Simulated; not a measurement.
The input, for the program:

```yaml
crystal:
  periodic: [false, false, false]
  atoms:
    - {symbol: Nb, position_ang: [0.000000, 0.000000, 0.000000]}
    - {symbol: H, position_ang: [0.000000, 0.000000, 4.749000]}
basis:
  gaussian: {orbitals: def2-TZVP}
magnetization: {spin_polarized: true, initial_magnetization: 4}
correlation: {method: ccsdt_q, electrons: outside_noble_gas}
```

```sh
$ dft run in.yaml --threads 1 --pin off --events-out ev --progress --plain --max-ram 2393MiB
```

The program prints:

```
644 factors; integrals over basis functions are off by at most 9.8e-8 eV
mean field evaluation 1: about -1544.0324 eV, gradient 9.1e0 eV
mean field evaluation 2: about -1544.0334 eV, gradient 9.1e0 eV
mean field evaluation 4: about -1545.3613 eV, gradient 1.3e0 eV
mean field evaluation 8: about -1545.4251 eV, gradient 3.0e-2 eV
mean field evaluation 16: about -1545.4768 eV, gradient 5.9e-1 eV
mean field evaluation 32: about -1545.6438 eV, gradient 9.2e-3 eV
mean field evaluation 64: about -1545.6439 eV, gradient 6.4e-3 eV
mean field evaluation 96: about -1545.6435 eV, gradient 1.9e-2 eV
mean field evaluation 128: about -1545.1484 eV, gradient 6.9e-1 eV
mean field evaluation 160: about -1545.6439 eV, gradient 1.5e-4 eV
...
mean field -1546.36859754 eV, -56.8279977934 hartree, gradient 1.4e-10 eV, S^2 7.000736; 86 other end points of the search recorded, 0 dependent functions left out
determinant -1546.36859754 eV, -56.8279977934 hartree, with singles and doubles -1547.64756571 eV, -56.8749990066 hartree
determinant -1546.36853793 eV, -56.8279956026 hartree, with singles and doubles -1547.64692429 eV, -56.8749754349 hartree
determinant -1546.36852872 eV, -56.8279952641 hartree, with singles and doubles -1547.64736736 eV, -56.8749917173 hartree
determinant -1546.36850444 eV, -56.8279943721 hartree, with singles and doubles -1547.64696258 eV, -56.8749768419 hartree
determinant -1546.36849986 eV, -56.8279942037 hartree, with singles and doubles -1547.64705027 eV, -56.8749800646 hartree
determinant -1546.36823933 eV, -56.8279846293 hartree, with singles and doubles -1547.64659817 eV, -56.8749634504 hartree
determinant -1546.36807528 eV, -56.8279786006 hartree, with singles and doubles -1547.64669590 eV, -56.8749670416 hartree
determinant -1546.36784939 eV, -56.8279702994 hartree, with singles and doubles -1547.64639683 eV, -56.8749560510 hartree
determinant -1545.64394431 eV, -56.8013672783 hartree, with singles and doubles -1547.49706185 eV, -56.8694680917 hartree
determinant -1545.64357246 eV, -56.8013536132 hartree, with singles and doubles -1547.49671407 eV, -56.8694553111 hartree
determinant -1545.64351789 eV, -56.8013516077 hartree, with singles and doubles -1547.49663801 eV, -56.8694525161 hartree
determinant -1545.64348461 eV, -56.8013503847 hartree, with singles and doubles -1547.49662821 eV, -56.8694521559 hartree
determinant -1545.64340635 eV, -56.8013475087 hartree, with singles and doubles -1547.49653744 eV, -56.8694488201 hartree
determinant -1545.43408158 eV, -56.7936549651 hartree, with singles and doubles -1547.36035707 eV, -56.8644442837 hartree
determinant -1545.43125266 eV, -56.7935510045 hartree, with singles and doubles -1547.36805897 eV, -56.8647273233 hartree
determinant -1545.42508030 eV, -56.7933241741 hartree, with singles and doubles -1547.37432850 eV, -56.8649577244 hartree
determinant -1545.11522126 eV, -56.7819370644 hartree, with singles and doubles -1546.86268925 eV, -56.8461553288 hartree
determinant -1545.11190671 eV, -56.7818152572 hartree, with singles and doubles -1546.86133420 eV, -56.8461055315 hartree
determinant -1545.08464138 eV, -56.7808132748 hartree, with singles and doubles -1546.81064313 eV, -56.8442426691 hartree
determinant -1545.08437536 eV, -56.7808034987 hartree, with singles and doubles -1546.81274611 eV, -56.8443199522 hartree
determinant -1545.08389740 eV, -56.7807859339 hartree, with singles and doubles -1546.81203304 eV, -56.8442937473 hartree
...
determinant -1544.76316069 eV, -56.7689990773 hartree, with singles and doubles -1546.32679201 eV, -56.8264614683 hartree
determinant -1544.71208042 eV, -56.7671219121 hartree, with singles and doubles -1546.85757692 eV, -56.8459674540 hartree
determinant -1544.66897991 eV, -56.7655379974 hartree, with singles and doubles -1546.68328415 eV, -56.8395623128 hartree
determinant -1544.66854407 eV, -56.7655219807 hartree, with singles and doubles -1546.68074427 eV, -56.8394689740 hartree
determinant -1544.66785551 eV, -56.7654966767 hartree, with singles and doubles -1546.68287526 eV, -56.8395472864 hartree
determinant -1544.64280552 eV, -56.7645761062 hartree, with singles and doubles -1546.15442756 eV, -56.8201271916 hartree
determinant -1544.38447579 eV, -56.7550826637 hartree, with singles and doubles -1546.60635101 eV, -56.8367350721 hartree
determinant -1544.38272248 eV, -56.7550182310 hartree, with singles and doubles -1546.60771618 eV, -56.8367852411 hartree
determinant -1544.13415267 eV, -56.7458834587 hartree, with singles and doubles -1545.95218234 eV, -56.8126948170 hartree
determinant -1543.90045270 eV, -56.7372951434 hartree, with singles and doubles -1545.06799229 eV, -56.7802014318 hartree
determinant -1543.65796915 eV, -56.7283840374 hartree, with singles and doubles -1544.83237222 eV, -56.7715425542 hartree
determinant -1543.61017078 eV, -56.7266274797 hartree, with singles and doubles -1545.55210171 eV, -56.7979921252 hartree
determinant -1543.54005602 eV, -56.7240508097 hartree, with singles and doubles -1544.67675093 eV, -56.7658235772 hartree
determinant -1543.53612298 eV, -56.7239062733 hartree, with singles and doubles -1544.67417772 eV, -56.7657290136 hartree
determinant -1543.46853414 eV, -56.7214224290 hartree, with singles and doubles -1545.04525502 eV, -56.7793658528 hartree
determinant -1543.38184729 eV, -56.7182367461 hartree, with singles and doubles -1544.77462316 eV, -56.7694203154 hartree
determinant -1543.15037810 eV, -56.7097304104 hartree, with singles and doubles -1545.06887505 eV, -56.7802338729 hartree
determinant -1543.05889101 eV, -56.7063683219 hartree, with singles and doubles -1544.87425624 eV, -56.7730817635 hartree
determinant -1542.95331615 eV, -56.7024885172 hartree, with singles and doubles -1544.85296727 eV, -56.7722994082 hartree
determinant -1546.36859754 eV, -56.8279977934 hartree, with singles and doubles -1547.64602061 eV, -56.8749422251 hartree
determinant -1546.36853793 eV, -56.8279956026 hartree, with singles and doubles -1547.64564762 eV, -56.8749285180 hartree
determinant -1546.36852872 eV, -56.8279952641 hartree, with singles and doubles -1547.64556087 eV, -56.8749253301 hartree
determinant -1546.36850444 eV, -56.8279943721 hartree, with singles and doubles -1547.64560510 eV, -56.8749269554 hartree
determinant -1546.36849986 eV, -56.8279942037 hartree, with singles and doubles -1547.64557053 eV, -56.8749256851 hartree
determinant -1546.36823933 eV, -56.8279846293 hartree, with singles and doubles -1547.64512708 eV, -56.8749093887 hartree
determinant -1546.36807528 eV, -56.8279786006 hartree, with singles and doubles -1547.64478248 eV, -56.8748967249 hartree
determinant -1546.36784939 eV, -56.8279702994 hartree, with singles and doubles -1547.64460149 eV, -56.8748900736 hartree
determinant -1545.64394431 eV, -56.8013672783 hartree, with singles and doubles -1547.49858329 eV, -56.8695240036 hartree
determinant -1545.64357246 eV, -56.8013536132 hartree, with singles and doubles -1547.49822285 eV, -56.8695107578 hartree
determinant -1545.64351789 eV, -56.8013516077 hartree, with singles and doubles -1547.49816167 eV, -56.8695085095 hartree
determinant -1545.64348461 eV, -56.8013503847 hartree, with singles and doubles -1547.49813507 eV, -56.8695075320 hartree
determinant -1545.64340635 eV, -56.8013475087 hartree, with singles and doubles -1547.49805384 eV, -56.8695045467 hartree
determinant -1545.43408158 eV, -56.7936549651 hartree, with singles and doubles -1547.37428433 eV, -56.8649561012 hartree
determinant -1545.43125266 eV, -56.7935510045 hartree, with singles and doubles -1547.38183420 eV, -56.8652335538 hartree
determinant -1545.42508030 eV, -56.7933241741 hartree, with singles and doubles -1547.38335468 eV, -56.8652894303 hartree
4 core orbitals not correlated: weight in the atoms' cores, before any rotation towards them, 0.999 or more for the frozen orbitals, at most 0.000 for the correlated occupied ones
reference -1546.36859754 eV, -56.8279977934 hartree; 5, 1 occupied and 37, 41 virtual orbitals, 644 factors
second order -1.07145317 eV of doubles, -0.00000000 eV of singles
...
cycle  59  -1.30095420 eV  change    2.1e-7 eV  update   2.5e-6
cycle  60  -1.30095380 eV  change    4.1e-7 eV  update   2.2e-6
cycle  61  -1.30095327 eV  change    5.3e-7 eV  update   1.8e-6
cycle  62  -1.30095310 eV  change    1.7e-7 eV  update   1.7e-6
cycle  63  -1.30095297 eV  change    1.3e-7 eV  update   1.5e-6
cycle  64  -1.30095297 eV  change  -1.3e-10 eV  update   1.3e-6
cycle  65  -1.30095299 eV  change   -1.6e-8 eV  update   1.1e-6
cycle  66  -1.30095298 eV  change    5.6e-9 eV  update   9.0e-7
cycle  67  -1.30095297 eV  change    1.4e-8 eV  update   7.8e-7
cycle  68  -1.30095301 eV  change   -3.7e-8 eV  update   6.5e-7
perturbative correction -0.00070178 eV, -0.0000257900 hartree
Total energy: -1547.67025233 eV, -56.8758327247 hartree
```

The determinant's ⟨S²⟩ is 7.00 against 6.00 for a pure state.

Ran on 1 thread of Intel Xeon, shared host: 78 s wall, 0.2 GiB peak host memory.
